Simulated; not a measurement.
## Molecular dynamics of C3H6O2

input.yaml

```yaml
crystal:
  periodic: [false, false, false]
  atoms:
    - { symbol: O, position_ang: [-0.8382, -1.588, -0.3785] }
    - { symbol: C, position_ang: [-0.2493, -1.0337, -1.3049] }
    - { symbol: H, position_ang: [0.0879, -1.6217, -2.181] }
    - { symbol: O, position_ang: [0.0847, 0.1955, -1.3706] }
    - { symbol: C, position_ang: [0.1915, 1.0506, 0.0281] }
    - { symbol: H, position_ang: [1.139, 1.537, -0.1926] }
    - { symbol: H, position_ang: [-0.6416, 1.739, -0.0874] }
    - { symbol: C, position_ang: [0.1347, 0.1923, 1.2207] }
    - { symbol: H, position_ang: [-0.4686, -0.9282, 0.6682] }
    - { symbol: H, position_ang: [1.0981, -0.098, 1.6151] }
    - { symbol: H, position_ang: [-0.5382, 0.555, 1.9829] }
magnetization:
  spin_polarized: true
basis:
  gaussian: { orbitals: STO-3G }
hamiltonian:
  xc: r2scan
md:
  timestep: 0.5
  n_steps: 150
  ensemble: nve
  temperature: 100.0
  initial_velocities: maxwell_boltzmann
  seed: 550008
```

Run as:

```bash
$ dft run input.yaml --threads 1 --pin off --max-ram 2048MiB --backend cpu --events-out ev --progress --plain --runs-dir out
```

It starts from a rough guess of a transition structure, not a stationary point.

Output, in part (one step line in 2, the closing report, with atoms numbered from 0):

```
md step     0: t =     0.00 fs  T =   100.0 K  F+E_penalty+E_count = -7202.39656781 eV  E_kin = 0.116334 eV  conserved = -7202.28023381 eV  (27 SCF iters)
md step     2: t =     1.00 fs  T =   194.2 K  F+E_penalty+E_count = -7202.50639571 eV  E_kin = 0.225923 eV  conserved = -7202.28047320 eV  (32 SCF iters)
md step     4: t =     2.00 fs  T =   468.1 K  F+E_penalty+E_count = -7202.82676411 eV  E_kin = 0.544617 eV  conserved = -7202.28214724 eV  (30 SCF iters)
md step     6: t =     3.00 fs  T =   826.8 K  F+E_penalty+E_count = -7203.24857393 eV  E_kin = 0.961864 eV  conserved = -7202.28671022 eV  (31 SCF iters)
md step     8: t =     4.00 fs  T =  1041.1 K  F+E_penalty+E_count = -7203.50556738 eV  E_kin = 1.211205 eV  conserved = -7202.29436239 eV  (32 SCF iters)
md step    10: t =     5.00 fs  T =   855.0 K  F+E_penalty+E_count = -7203.28371843 eV  E_kin = 0.994676 eV  conserved = -7202.28904202 eV  (32 SCF iters)
md step    12: t =     6.00 fs  T =   686.6 K  F+E_penalty+E_count = -7203.07166798 eV  E_kin = 0.798790 eV  conserved = -7202.27287778 eV  (33 SCF iters)
md step    14: t =     7.00 fs  T =  1107.9 K  F+E_penalty+E_count = -7203.58167765 eV  E_kin = 1.288903 eV  conserved = -7202.29277450 eV  (33 SCF iters)
md step    16: t =     8.00 fs  T =  1367.0 K  F+E_penalty+E_count = -7203.88570214 eV  E_kin = 1.590254 eV  conserved = -7202.29544847 eV  (33 SCF iters)
md step    18: t =     9.00 fs  T =  1153.0 K  F+E_penalty+E_count = -7203.62791183 eV  E_kin = 1.341321 eV  conserved = -7202.28659084 eV  (34 SCF iters)
md step    20: t =    10.00 fs  T =   816.7 K  F+E_penalty+E_count = -7203.23135245 eV  E_kin = 0.950100 eV  conserved = -7202.28125203 eV  (33 SCF iters)
md step    22: t =    11.00 fs  T =   636.8 K  F+E_penalty+E_count = -7203.02066670 eV  E_kin = 0.740782 eV  conserved = -7202.27988437 eV  (34 SCF iters)
md step    24: t =    12.00 fs  T =   693.7 K  F+E_penalty+E_count = -7203.08831570 eV  E_kin = 0.806990 eV  conserved = -7202.28132526 eV  (34 SCF iters)
md step    26: t =    13.00 fs  T =   907.6 K  F+E_penalty+E_count = -7203.34205975 eV  E_kin = 1.055899 eV  conserved = -7202.28616093 eV  (33 SCF iters)
md step    28: t =    14.00 fs  T =  1025.4 K  F+E_penalty+E_count = -7203.48764952 eV  E_kin = 1.192919 eV  conserved = -7202.29473048 eV  (33 SCF iters)
md step    30: t =    15.00 fs  T =   733.1 K  F+E_penalty+E_count = -7203.14270317 eV  E_kin = 0.852880 eV  conserved = -7202.28982318 eV  (33 SCF iters)
md step    32: t =    16.00 fs  T =   444.9 K  F+E_penalty+E_count = -7202.78839468 eV  E_kin = 0.517566 eV  conserved = -7202.27082822 eV  (33 SCF iters)
md step    34: t =    17.00 fs  T =   830.1 K  F+E_penalty+E_count = -7203.25831383 eV  E_kin = 0.965658 eV  conserved = -7202.29265595 eV  (29 SCF iters)
md step    36: t =    18.00 fs  T =  1088.0 K  F+E_penalty+E_count = -7203.56085624 eV  E_kin = 1.265691 eV  conserved = -7202.29516555 eV  (33 SCF iters)
md step    38: t =    19.00 fs  T =   904.2 K  F+E_penalty+E_count = -7203.33676397 eV  E_kin = 1.051893 eV  conserved = -7202.28487112 eV  (34 SCF iters)
md step    40: t =    20.00 fs  T =   688.4 K  F+E_penalty+E_count = -7203.08113324 eV  E_kin = 0.800788 eV  conserved = -7202.28034524 eV  (34 SCF iters)
md step    42: t =    21.00 fs  T =   682.2 K  F+E_penalty+E_count = -7203.07461453 eV  E_kin = 0.793624 eV  conserved = -7202.28099101 eV  (33 SCF iters)
md step    44: t =    22.00 fs  T =   870.1 K  F+E_penalty+E_count = -7203.29538834 eV  E_kin = 1.012270 eV  conserved = -7202.28311874 eV  (33 SCF iters)
md step    46: t =    23.00 fs  T =  1132.4 K  F+E_penalty+E_count = -7203.60448465 eV  E_kin = 1.317313 eV  conserved = -7202.28717180 eV  (33 SCF iters)
md step    48: t =    24.00 fs  T =  1252.3 K  F+E_penalty+E_count = -7203.75098348 eV  E_kin = 1.456849 eV  conserved = -7202.29413469 eV  (32 SCF iters)
md step    50: t =    25.00 fs  T =   989.1 K  F+E_penalty+E_count = -7203.43950636 eV  E_kin = 1.150618 eV  conserved = -7202.28888790 eV  (33 SCF iters)
md step    52: t =    26.00 fs  T =   737.3 K  F+E_penalty+E_count = -7203.13133106 eV  E_kin = 0.857780 eV  conserved = -7202.27355152 eV  (29 SCF iters)
md step    54: t =    27.00 fs  T =  1038.6 K  F+E_penalty+E_count = -7203.50086889 eV  E_kin = 1.208228 eV  conserved = -7202.29264052 eV  (33 SCF iters)
md step    56: t =    28.00 fs  T =  1189.5 K  F+E_penalty+E_count = -7203.67750229 eV  E_kin = 1.383737 eV  conserved = -7202.29376563 eV  (33 SCF iters)
md step    58: t =    29.00 fs  T =   973.6 K  F+E_penalty+E_count = -7203.41646595 eV  E_kin = 1.132677 eV  conserved = -7202.28378866 eV  (34 SCF iters)
md step    60: t =    30.00 fs  T =   788.6 K  F+E_penalty+E_count = -7203.19840207 eV  E_kin = 0.917467 eV  conserved = -7202.28093507 eV  (33 SCF iters)
md step    62: t =    31.00 fs  T =   799.0 K  F+E_penalty+E_count = -7203.21180491 eV  E_kin = 0.929558 eV  conserved = -7202.28224708 eV  (33 SCF iters)
md step    64: t =    32.00 fs  T =   954.2 K  F+E_penalty+E_count = -7203.39341100 eV  E_kin = 1.110089 eV  conserved = -7202.28332221 eV  (33 SCF iters)
md step    66: t =    33.00 fs  T =  1182.1 K  F+E_penalty+E_count = -7203.66120108 eV  E_kin = 1.375224 eV  conserved = -7202.28597726 eV  (33 SCF iters)
md step    68: t =    34.00 fs  T =  1336.8 K  F+E_penalty+E_count = -7203.84721972 eV  E_kin = 1.555202 eV  conserved = -7202.29201810 eV  (32 SCF iters)
md step    70: t =    35.00 fs  T =  1199.0 K  F+E_penalty+E_count = -7203.68455309 eV  E_kin = 1.394789 eV  conserved = -7202.28976437 eV  (28 SCF iters)
md step    72: t =    36.00 fs  T =  1009.2 K  F+E_penalty+E_count = -7203.45061767 eV  E_kin = 1.174008 eV  conserved = -7202.27660992 eV  (32 SCF iters)
md step    74: t =    37.00 fs  T =  1240.3 K  F+E_penalty+E_count = -7203.73451431 eV  E_kin = 1.442862 eV  conserved = -7202.29165210 eV  (31 SCF iters)
md step    76: t =    38.00 fs  T =  1339.8 K  F+E_penalty+E_count = -7203.85270036 eV  E_kin = 1.558651 eV  conserved = -7202.29404930 eV  (32 SCF iters)
md step    78: t =    39.00 fs  T =  1082.6 K  F+E_penalty+E_count = -7203.54390252 eV  E_kin = 1.259425 eV  conserved = -7202.28447798 eV  (34 SCF iters)
md step    80: t =    40.00 fs  T =   831.6 K  F+E_penalty+E_count = -7203.25041609 eV  E_kin = 0.967487 eV  conserved = -7202.28292877 eV  (33 SCF iters)
md step    82: t =    41.00 fs  T =   695.5 K  F+E_penalty+E_count = -7203.09287109 eV  E_kin = 0.809116 eV  conserved = -7202.28375487 eV  (34 SCF iters)
md step    84: t =    42.00 fs  T =   640.8 K  F+E_penalty+E_count = -7203.02836969 eV  E_kin = 0.745477 eV  conserved = -7202.28289220 eV  (34 SCF iters)
md step    86: t =    43.00 fs  T =   686.4 K  F+E_penalty+E_count = -7203.08242978 eV  E_kin = 0.798561 eV  conserved = -7202.28386854 eV  (34 SCF iters)
md step    88: t =    44.00 fs  T =   773.9 K  F+E_penalty+E_count = -7203.18865051 eV  E_kin = 0.900267 eV  conserved = -7202.28838301 eV  (34 SCF iters)
md step    90: t =    45.00 fs  T =   735.1 K  F+E_penalty+E_count = -7203.14274506 eV  E_kin = 0.855135 eV  conserved = -7202.28761037 eV  (33 SCF iters)
md step    92: t =    46.00 fs  T =   683.4 K  F+E_penalty+E_count = -7203.07468306 eV  E_kin = 0.794980 eV  conserved = -7202.27970341 eV  (34 SCF iters)
md step    94: t =    47.00 fs  T =   895.5 K  F+E_penalty+E_count = -7203.33152892 eV  E_kin = 1.041754 eV  conserved = -7202.28977542 eV  (33 SCF iters)
md step    96: t =    48.00 fs  T =  1013.2 K  F+E_penalty+E_count = -7203.46917288 eV  E_kin = 1.178700 eV  conserved = -7202.29047313 eV  (34 SCF iters)
md step    98: t =    49.00 fs  T =   949.4 K  F+E_penalty+E_count = -7203.38766096 eV  E_kin = 1.104484 eV  conserved = -7202.28317723 eV  (34 SCF iters)
md step   100: t =    50.00 fs  T =   971.4 K  F+E_penalty+E_count = -7203.41510085 eV  E_kin = 1.130048 eV  conserved = -7202.28505293 eV  (32 SCF iters)
md step   102: t =    51.00 fs  T =  1026.2 K  F+E_penalty+E_count = -7203.48021413 eV  E_kin = 1.193831 eV  conserved = -7202.28638284 eV  (34 SCF iters)
md step   104: t =    52.00 fs  T =  1035.6 K  F+E_penalty+E_count = -7203.48944867 eV  E_kin = 1.204733 eV  conserved = -7202.28471556 eV  (34 SCF iters)
md step   106: t =    53.00 fs  T =  1050.2 K  F+E_penalty+E_count = -7203.50692443 eV  E_kin = 1.221714 eV  conserved = -7202.28521000 eV  (33 SCF iters)
md step   108: t =    54.00 fs  T =  1047.4 K  F+E_penalty+E_count = -7203.50668060 eV  E_kin = 1.218521 eV  conserved = -7202.28815937 eV  (33 SCF iters)
md step   110: t =    55.00 fs  T =   945.0 K  F+E_penalty+E_count = -7203.38463580 eV  E_kin = 1.099303 eV  conserved = -7202.28533263 eV  (34 SCF iters)
md step   112: t =    56.00 fs  T =   907.2 K  F+E_penalty+E_count = -7203.33809069 eV  E_kin = 1.055367 eV  conserved = -7202.28272331 eV  (34 SCF iters)
md step   114: t =    57.00 fs  T =   999.2 K  F+E_penalty+E_count = -7203.45551946 eV  E_kin = 1.162462 eV  conserved = -7202.29305760 eV  (34 SCF iters)
md step   116: t =    58.00 fs  T =   852.8 K  F+E_penalty+E_count = -7203.27998989 eV  E_kin = 0.992100 eV  conserved = -7202.28788986 eV  (34 SCF iters)
md step   118: t =    59.00 fs  T =   655.5 K  F+E_penalty+E_count = -7203.04221578 eV  E_kin = 0.762579 eV  conserved = -7202.27963645 eV  (34 SCF iters)
md step   120: t =    60.00 fs  T =   738.1 K  F+E_penalty+E_count = -7203.14410725 eV  E_kin = 0.858666 eV  conserved = -7202.28544116 eV  (34 SCF iters)
md step   122: t =    61.00 fs  T =   878.3 K  F+E_penalty+E_count = -7203.30960689 eV  E_kin = 1.021728 eV  conserved = -7202.28787878 eV  (34 SCF iters)
md step   124: t =    62.00 fs  T =   913.7 K  F+E_penalty+E_count = -7203.34859495 eV  E_kin = 1.062994 eV  conserved = -7202.28560081 eV  (34 SCF iters)
md step   126: t =    63.00 fs  T =   913.2 K  F+E_penalty+E_count = -7203.34743511 eV  E_kin = 1.062370 eV  conserved = -7202.28506468 eV  (34 SCF iters)
md step   128: t =    64.00 fs  T =   915.4 K  F+E_penalty+E_count = -7203.35015993 eV  E_kin = 1.064875 eV  conserved = -7202.28528533 eV  (33 SCF iters)
md step   130: t =    65.00 fs  T =   947.2 K  F+E_penalty+E_count = -7203.38489412 eV  E_kin = 1.101869 eV  conserved = -7202.28302480 eV  (34 SCF iters)
md step   132: t =    66.00 fs  T =  1089.1 K  F+E_penalty+E_count = -7203.55440135 eV  E_kin = 1.266978 eV  conserved = -7202.28742375 eV  (33 SCF iters)
md step   134: t =    67.00 fs  T =  1133.2 K  F+E_penalty+E_count = -7203.61264330 eV  E_kin = 1.318275 eV  conserved = -7202.29436824 eV  (33 SCF iters)
md step   136: t =    68.00 fs  T =   846.2 K  F+E_penalty+E_count = -7203.26887208 eV  E_kin = 0.984391 eV  conserved = -7202.28448060 eV  (34 SCF iters)
md step   138: t =    69.00 fs  T =   654.0 K  F+E_penalty+E_count = -7203.03932819 eV  E_kin = 0.760820 eV  conserved = -7202.27850804 eV  (32 SCF iters)
md step   140: t =    70.00 fs  T =   807.0 K  F+E_penalty+E_count = -7203.22664206 eV  E_kin = 0.938841 eV  conserved = -7202.28780151 eV  (33 SCF iters)
md step   142: t =    71.00 fs  T =   922.7 K  F+E_penalty+E_count = -7203.36255963 eV  E_kin = 1.073437 eV  conserved = -7202.28912232 eV  (33 SCF iters)
md step   144: t =    72.00 fs  T =   863.3 K  F+E_penalty+E_count = -7203.28980031 eV  E_kin = 1.004366 eV  conserved = -7202.28543383 eV  (32 SCF iters)
md step   146: t =    73.00 fs  T =   771.9 K  F+E_penalty+E_count = -7203.18158673 eV  E_kin = 0.897942 eV  conserved = -7202.28364493 eV  (32 SCF iters)
md step   148: t =    74.00 fs  T =   760.2 K  F+E_penalty+E_count = -7203.16658121 eV  E_kin = 0.884398 eV  conserved = -7202.28218351 eV  (34 SCF iters)
md step   150: t =    75.00 fs  T =   913.4 K  F+E_penalty+E_count = -7203.34482889 eV  E_kin = 1.062555 eV  conserved = -7202.28227377 eV  (29 SCF iters)
Total energy: -7203.34483514 eV, -264.7180400889 hartree
Atom 0 at    -0.996925    -1.773067    -0.586958 Å, force     0.870084     1.299958    -0.848826 eV/Å
Atom 1 at    -0.373208    -1.076060    -1.434685 Å, force     0.173751     1.259038     1.126650 eV/Å
Atom 2 at    -0.382193    -1.247397    -2.557037 Å, force     0.555540     0.057005     0.458406 eV/Å
Atom 3 at     0.438079     0.204513    -1.168089 Å, force    -0.533798    -2.480293    -2.227656 eV/Å
Atom 4 at    -0.092671     0.946155    -0.053354 Å, force    -1.960195    -0.214935     1.375756 eV/Å
Atom 5 at     0.059533     2.064450    -0.209886 Å, force     0.402937    -1.219001     0.028494 eV/Å
Atom 6 at    -1.210221     0.767590    -0.056005 Å, force     0.549320     0.563531     0.051715 eV/Å
Atom 7 at     0.346809     0.445377     1.380280 Å, force     5.620354     3.600586     0.780591 eV/Å
Atom 8 at    -0.451247    -0.023103     1.816288 Å, force    -2.943312    -1.627961     1.815732 eV/Å
Atom 9 at     1.262104    -0.275961     1.501595 Å, force    -1.763255     1.558281    -1.058637 eV/Å
Atom 10 at     0.644163     1.425545     2.020192 Å, force    -0.971427    -2.796208    -1.502224 eV/Å
Dipole moment:    -0.026733     0.182906    -0.027965 e Å
```

All steps were run. The conserved energy stayed within 1.6 meV per atom of its start (net change -0.19 meV per atom), so the integration is sound. The system heated up, since it started high on the potential surface and ran downhill. A run of 0.075 ps of so small a system gives no equilibrium averages. The orbitals stay closed-shell, which can raise the energy where a bond breaks towards radicals; this wasn't checked here. Limits of this set-up: minimal basis.

The step under study would form O1–H9 and break O4–C5, C8–H9. These pairs go: O1–H9 1.29 → 3.02 Å, O4–C5 1.64 → 1.44 Å, C8–H9 1.39 → 1.02 Å. In the last frame they stand as before the step (other bonds may differ from the relaxed reactants and products). It ends as one piece, C3H6O2. Pairs count as bonded within 1.25 times the sum of covalent radii (0.12 Å more for H–H).

Last frame:

```xyz
11
Properties=species:S:1:pos:R:3
O -0.997 -1.773 -0.587
C -0.373 -1.076 -1.435
H -0.382 -1.247 -2.557
O 0.438 0.204 -1.168
C -0.093 0.946 -0.053
H 0.059 2.064 -0.210
H -1.210 0.768 -0.056
C 0.347 0.445 1.380
H -0.451 -0.023 1.816
H 1.262 -0.276 1.502
H 0.644 1.425 2.020
```

Time of the run: 12 min on 1 thread of Arm Neoverse V2 (shared host), peak memory 0.16 GiB.
